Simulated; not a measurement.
# Isomers

Structures of CH3NS2, closed shell, relaxed at PBE0-D4/def2-TZVP (vibrations not checked; lower isomers may exist, and structures with a doubtful reference or unclear bonds are left out). Program: an electronic-structure code. Basis: def2-TZVPP. Cores are frozen in the correlated methods. B3LYP uses VWN-RPA correlation.

(1) Rank them by CCSD(T) energy, lowest first, and give each one's height above the lowest. Links in brackets join atoms within 1.22 times the sum of their covalent radii (1.1 for two metals). (Judge from chemistry; the value comes from the calculation.)
A.
CH₃NS₂ ([NH][C]([SH])[SH])
```
7
angstrom
N 1.1226 -1.2199 0.3024
C 0.2955 -0.2827 0.1504
S 0.3577 1.0536 1.2997
S -0.9303 -0.2507 -1.1380
H 1.0817 -1.9022 -0.4512
H -0.8785 1.5196 1.0705
H -1.0488 1.0822 -1.2338
```
B.
CH₃NS₂ ([NH2][C]([S])[SH])
```
7
angstrom
N 0.9803 -1.2726 0.3501
C 0.2669 -0.1491 0.1871
S 0.2707 1.0968 1.2530
S -0.6718 -0.1743 -1.3065
H 0.9645 -2.0265 -0.3149
H 1.5504 -1.3550 1.1741
H -1.2022 1.0387 -1.1065
```
C.
a complex of CS₂ + NH₃
```
7
angstrom
N -1.5957 0.6312 0.3220
C 1.5512 -0.7398 -0.2565
S 1.7968 -0.5292 1.2613
S 1.3098 -0.9506 -1.7670
H -1.5814 -0.1203 1.0004
H -0.9998 1.3648 0.6853
H -2.5399 0.9960 0.2987
```
D.
a complex of CHNS ([N][C][SH]) + H₂S
```
7
angstrom
N 0.9520 -1.6272 0.4014
C 0.2830 -1.0464 -0.3394
S 0.0807 2.2613 1.2604
S -0.6922 -0.2170 -1.4312
H 0.9959 1.2963 1.4538
H -0.7987 1.6627 2.0794
H -0.6478 0.9255 -0.6901
```

(2) Do PBE-D4, r2SCAN-D4, PBE0-D4, B3LYP-D4, wB97M-V, HF, MP2 give the same order? (A judgement: the text doesn't fix the answer.)

T1 diagnostic: at most 0.017.

For scale, one of the runs: CCSD(T)/def2-TZVPP, 188 basis functions, launched by `dft run in.yaml --threads 2 --pin off --events-out ev --progress --plain --max-ram 4352MiB`. Time: 36 s of wall clock on 2 CPU threads of an AMD EPYC 7B13; the host was shared. Peak host memory: 1.9 GiB.

Answers

(1) The calculation gives: C (0.0 kJ/mol), B (11.6 kJ/mol), A (64.9 kJ/mol), D (76.3 kJ/mol). Heights count from the lowest.

(2) The calculation gives: Lowest first: PBE-D4 B < C < A < D; PBE0-D4 B < C < A < D; wB97M-V B < C < A < D; HF B < C < D < A. The others agree with CCSD(T).
